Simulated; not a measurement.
Nudged elastic band run: C₂H₂FN

input.yaml

```yaml
crystal:
  periodic: [false, false, false]
  atoms:
    - { symbol: F, position_ang: [-0.212954, -1.647008, 1.009855] }
    - { symbol: C, position_ang: [-0.052416, -0.572862, 0.271829] }
    - { symbol: C, position_ang: [0.645227, 0.063121, -0.598399] }
    - { symbol: "N", position_ang: [-0.813431, 0.57865, 0.065881] }
    - { symbol: H, position_ang: [1.052955, 0.233024, -1.578209] }
    - { symbol: H, position_ang: [-0.577381, 1.280974, 0.782944] }
basis:
  gaussian: { orbitals: "6-31G*" }
hamiltonian:
  xc: r2scan
  dispersion: d4
neb:
  order_check: false
  images: 7
  f_tol: 0.03
  max_iterations: 59
  final_atoms:
    - { symbol: F, position_ang: [-0.12865264, -1.74176759, 1.02597979] }
    - { symbol: C, position_ang: [-0.28777482, -0.65368212, 0.30253095] }
    - { symbol: C, position_ang: [0.32093691, 0.51290508, -0.23754968] }
    - { symbol: "N", position_ang: [-1.18774952, -0.07092259, -0.3323723] }
    - { symbol: H, position_ang: [0.89372537, 0.47094947, -1.16444341] }
    - { symbol: H, position_ang: [0.43151469, 1.41841674, 0.35975566] }
  initial_path:
    images:
      - { positions_ang: [[-0.212954, -1.647008, 1.009855], [-0.052416, -0.572862, 0.271829], [0.645227, 0.063121, -0.598399], [-0.813431, 0.57865, 0.065881], [1.052955, 0.233024, -1.578209], [-0.577381, 1.280974, 0.782944]] }
      - { positions_ang: [[-0.1442686, -1.69242564, 0.86283589], [-0.06971385, -0.55005467, 0.36602209], [0.56733761, 0.14170281, -0.51671365], [-0.83524897, 0.5313512, 0.04909364], [1.00046591, 0.16768996, -1.47277301], [-0.4765721, 1.33763534, 0.66543604]] }
      - { positions_ang: [[-0.07558321, -1.73784328, 0.71581679], [-0.0870117, -0.52724734, 0.46021518], [0.48944823, 0.22028462, -0.4350283], [-0.85706695, 0.4840524, 0.03230627], [0.94797682, 0.10235592, -1.36733702], [-0.37576319, 1.39429668, 0.54792808]] }
      - { positions_ang: [[-0.00689781, -1.78326091, 0.56879768], [-0.10430955, -0.50444002, 0.55440828], [0.41155884, 0.29886643, -0.35334295], [-0.87888492, 0.4367536, 0.01551891], [0.89548773, 0.03702187, -1.26190103], [-0.27495429, 1.45095803, 0.43042012]] }
      - { positions_ang: [[0.06178758, -1.82867855, 0.42177857], [-0.1216074, -0.48163269, 0.64860137], [0.33366946, 0.37744824, -0.2716576], [-0.90070289, 0.38945481, -0.00126846], [0.84299864, -0.02831217, -1.15646504], [-0.17414539, 1.50761937, 0.31291215]] }
      - { positions_ang: [[0.01417753, -1.80695081, 0.57282888], [-0.16314926, -0.52464505, 0.56208377], [0.33048632, 0.41131245, -0.26313062], [-0.97246455, 0.27436046, -0.08404442], [0.85568032, 0.09650324, -1.15845963], [-0.02273037, 1.48531871, 0.32462303]] }
      - { positions_ang: [[-0.03343253, -1.78522307, 0.72387918], [-0.20469111, -0.5676574, 0.47556616], [0.32730318, 0.44517666, -0.25460364], [-1.0442262, 0.15926611, -0.16682038], [0.868362, 0.22131865, -1.16045422], [0.12868465, 1.46301806, 0.3363339]] }
      - { positions_ang: [[-0.08104258, -1.76349533, 0.87492948], [-0.24623296, -0.61066976, 0.38904856], [0.32412005, 0.47904087, -0.24607666], [-1.11598786, 0.04417176, -0.24959634], [0.88104369, 0.34613406, -1.16244882], [0.28009967, 1.4407174, 0.34804478]] }
      - { positions_ang: [[-0.12865264, -1.74176759, 1.02597979], [-0.28777482, -0.65368212, 0.30253095], [0.32093691, 0.51290508, -0.23754968], [-1.18774952, -0.07092259, -0.3323723], [0.89372537, 0.47094947, -1.16444341], [0.43151469, 1.41841674, 0.35975566]] }
```

Run as:

```bash
$ dft run input.yaml --threads 1 --pin off --max-ram 2048MiB --backend cpu --events-out ev --progress --plain --runs-dir out
```

Output, in part (warnings, iteration lines, the closing report on the highest movable image, with atoms numbered from 0):

```
NEB end point (image 0): max|allowed force component| = 5.954e-3 eV/Å (the criterion of neb.relax_end_points is 1.000e-2)
NEB end point (image 8): max|allowed force component| = 1.820e-2 eV/Å (the criterion of neb.relax_end_points is 1.000e-2)
NEB iter   1: max|band force component| = 1.193e1 eV/Å  barrier→ = 6.2134 eV  barrier← = 8.0205 eV  Δτ_max = 0.1923 Å  (368 SCF iters)
NEB iter   2: max|band force component| = 6.801e0 eV/Å  barrier→ = 4.5950 eV  barrier← = 6.4022 eV  Δτ_max = 0.1900 Å  (317 SCF iters)
NEB iter   3: max|band force component| = 3.398e0 eV/Å  barrier→ = 3.5824 eV  barrier← = 5.3896 eV  Δτ_max = 0.0972 Å  (264 SCF iters)
NEB iter   4: max|band force component| = 4.498e0 eV/Å  barrier→ = 2.6056 eV  barrier← = 4.4128 eV  Δτ_max = 0.0504 Å  (250 SCF iters)
NEB iter   5: max|band force component| = 3.598e0 eV/Å  barrier→ = 2.4401 eV  barrier← = 4.2473 eV  Δτ_max = 0.1018 Å  (219 SCF iters)
NEB iter   6: max|band force component| = 2.713e0 eV/Å  barrier→ = 1.7244 eV  barrier← = 3.5315 eV  Δτ_max = 0.2000 Å  (251 SCF iters)
NEB iter   7: max|band force component| = 2.783e0 eV/Å  barrier→ = 1.1872 eV  barrier← = 2.9944 eV  Δτ_max = 0.0951 Å  (242 SCF iters)
NEB iter   8: max|band force component| = 2.328e0 eV/Å  barrier→ = 0.9956 eV  barrier← = 2.8028 eV  Δτ_max = 0.0971 Å  (231 SCF iters)
NEB iter   9: max|band force component| = 1.275e0 eV/Å  barrier→ = 1.0103 eV  barrier← = 2.8175 eV  Δτ_max = 0.0962 Å  (225 SCF iters)
NEB iter  10: max|band force component| = 5.554e-1 eV/Å  barrier→ = 0.9490 eV  barrier← = 2.7562 eV  Δτ_max = 0.1920 Å  (220 SCF iters)
NEB iter  11: max|band force component| = 4.350e0 eV/Å  barrier→ = 0.8565 eV  barrier← = 2.6637 eV  Δτ_max = 0.0905 Å  (244 SCF iters)
NEB iter  12: max|band force component| = 5.721e-1 eV/Å  barrier→ = 0.7926 eV  barrier← = 2.5997 eV  Δτ_max = 0.1670 Å  (223 SCF iters)
NEB iter  13: max|band force component| = 5.157e-1 eV/Å  barrier→ = 0.9058 eV  barrier← = 2.7129 eV  Δτ_max = 0.0221 Å  (222 SCF iters)
NEB iter  14: max|band force component| = 6.807e-1 eV/Å  barrier→ = 0.9037 eV  barrier← = 2.7108 eV  CI = image 4  Δτ_max = 0.1945 Å  (226 SCF iters)
NEB iter  15: max|band force component| = 1.676e0 eV/Å  barrier→ = 1.0575 eV  barrier← = 2.8647 eV  CI = image 4  Δτ_max = 0.0965 Å  (227 SCF iters)
NEB iter  16: max|band force component| = 6.877e-1 eV/Å  barrier→ = 0.9140 eV  barrier← = 2.7212 eV  CI = image 4  Δτ_max = 0.0762 Å  (224 SCF iters)
NEB iter  17: max|band force component| = 1.469e-1 eV/Å  barrier→ = 0.9536 eV  barrier← = 2.7608 eV  CI = image 4  Δτ_max = 0.0251 Å  (217 SCF iters)
NEB iter  18: max|band force component| = 1.016e-1 eV/Å  barrier→ = 0.9537 eV  barrier← = 2.7609 eV  CI = image 4  Δτ_max = 0.0056 Å  (224 SCF iters)
NEB iter  19: max|band force component| = 7.755e-2 eV/Å  barrier→ = 0.9531 eV  barrier← = 2.7602 eV  CI = image 4  Δτ_max = 0.0067 Å  (234 SCF iters)
NEB iter  20: max|band force component| = 8.710e-2 eV/Å  barrier→ = 0.9530 eV  barrier← = 2.7601 eV  CI = image 4  Δτ_max = 0.0027 Å  (231 SCF iters)
NEB iter  21: max|band force component| = 3.436e-2 eV/Å  barrier→ = 0.9530 eV  barrier← = 2.7601 eV  CI = image 4  Δτ_max = 0.0021 Å  (237 SCF iters)
NEB iter  22: max|band force component| = 1.026e-2 eV/Å  barrier→ = 0.9530 eV  barrier← = 2.7601 eV  CI = image 4  Δτ_max = 0.0000 Å  (582 SCF iters)
Total energy: -6304.73680550 eV, -231.6948040981 hartree
Atom 0 at    -0.129754    -1.781557     0.645177 Å, force     0.000258    -0.003224     0.000073 eV/Å
Atom 1 at    -0.122118    -0.506537     0.365368 Å, force     0.002325    -0.001989     0.003770 eV/Å
Atom 2 at     0.790647     0.432059    -0.204766 Å, force     0.001566     0.000001    -0.000894 eV/Å
Atom 3 at    -1.094538     0.323470     0.326839 Å, force    -0.002143     0.004195    -0.002947 eV/Å
Atom 4 at     0.890057     0.223917    -1.289994 Å, force    -0.000962     0.000895    -0.000787 eV/Å
Atom 5 at    -0.292293     1.244547     0.111277 Å, force    -0.001044     0.000122     0.000785 eV/Å
Dipole moment:     0.111368    -0.169541    -0.172876 e Å
```

It converged. The order of the point at the top wasn't checked. The orbitals stay closed-shell, which can raise the energy where a bond breaks towards radicals; this wasn't checked here.

Final band (atoms are numbered from 1 in the order of the input):

```csv
image,path coordinate (Å),energy (eV),N4–H6 (Å),C3–H6 (Å)
0,0.00,0.00,1.03,2.21
1,0.39,0.14,1.02,2.23
2,0.79,0.34,1.02,2.17
3,1.18,0.57,1.05,1.85
4,1.58,0.95,1.24,1.39
5,1.94,0.21,1.63,1.14
6,2.29,-0.82,1.98,1.07
7,2.65,-1.55,2.19,1.08
8,3.01,-1.81,2.31,1.09
```

The run took 9.9 min on 1 thread of Intel(R) Xeon(R) Processor @ 2.50GHz (Skylake/Cascade Lake) (shared host), peak memory 0.14 GiB.
